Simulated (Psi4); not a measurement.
Complex: CH4 (SMILES C) (first 5 atoms) with C2H4 (SMILES C=C); geometry from B3LYP-D3(BJ)/def2-TZVP, rigid monomers moved along the line of their centres of mass till C1···H10 is 4.18 Å.
(charge 0, multiplicity 1):
```xyz
11

C     -0.02385     0.00879    -0.10416
H     -0.36699     1.00581    -0.37762
H      0.89607     0.08771     0.47345
H     -0.78793    -0.48644     0.49343
H      0.16272    -0.57005    -1.00766
C      0.25277    -0.63694     4.93498
C     -0.18414     0.61153     4.86463
H      0.42963    -1.12620     5.88523
H      0.45180    -1.22052     4.04449
H     -0.36025     1.09933     3.91391
H     -0.38328     1.19608     5.75475
```

Calculation: SAPT0/jun-cc-pV(D+d)Z run with Psi4.

Q: Which attractive term is largest, and how does the interaction split up?

A: electrostatics -0.03, exchange 0.02, induction 0.00, dispersion -0.15, total -0.17 kcal/mol; the largest attraction is dispersion.
